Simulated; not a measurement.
The (100) face of germanium in a growth gas of 80 Torr H2 at 1050 K. For the counts of H on the top face that lie lowest in this gas, and for the bare face, the lowest of the starts tried (cell area 33.2 Å²). G₀ is the top face's excess energy a cell: the slab's energy less bulk crystal and ½ H2 at 0 K for each atom, less the H-closed bottom (half the excess of the slab with H on both faces). Vibrations of the surface, zero-point energies and the entropy of mixing on the surface are left out, and the structures are those that fit small cells.

Level of theory: PBE (plane waves to 420 eV, PAW).

```tsv
structure (named by its start)	H	G₀ (eV a cell)
1 pair of surface atoms bonded, no caps (held to its start's symmetry)	0	1.78
1 pair of surface atoms bonded, H on 1 of 2 dangling bonds, none on a paired Ge atom of the top plane (ends with 0.3 μB) (held to its start's symmetry)	1	1.47
1 pair of surface atoms bonded, H on every dangling bond	2	0.78
unpaired: 0 pairs of surface atoms bonded, H on every dangling bond	4	1.11
```

Gas data: H2 has Θ_rot = 85.35 K, σ = 2, Θ_vib = 5987 K.

Q: Find the chemical potential of H in this gas, then the surface energy of each structure. Which one does the gas favour?

A: For an ideal gas μ = −kT ln(q_t q_r q_v) with q_t = (2πmkT/h²)^(3/2) kT/p, q_r = T/(σΘ_rot), q_v = 1/(1 − e^(−Θ_vib/T)); kT = 0.0905 eV. H2: q_t = 2.49e7, q_r = 6.15, q_v = 1.003, μ = -1.706 eV, so Δμ(H) = -0.853 eV. With γ = (G₀ − n_H Δμ(H))/A and 1 eV/Å² = 16.02 J/m²: 0 H: 0.86 J/m²; 1 H: 1.12 J/m²; 2 H: 1.20 J/m²; 4 H: 2.18 J/m². Lowest: 1 pair of surface atoms bonded, no caps, by 0.26 J/m².

Left out: 1 run of this family that did not converge or found no flat vacuum level.

Loss of hydrogen. The H-covered start (2 H) and the lowest bare one cross where Δμ(H) = (G₀(H) − G₀(bare))/n_H = -0.50 eV; at 80 Torr H2 the formula above reaches that value near 670 K. Above it the bare face is lower. The bare row is the best of small cells; a real clean face may reconstruct on a larger one and lie lower, which would bring the crossing down, and partly covered structures and the entropy of mixing smear the change over a range of temperature.
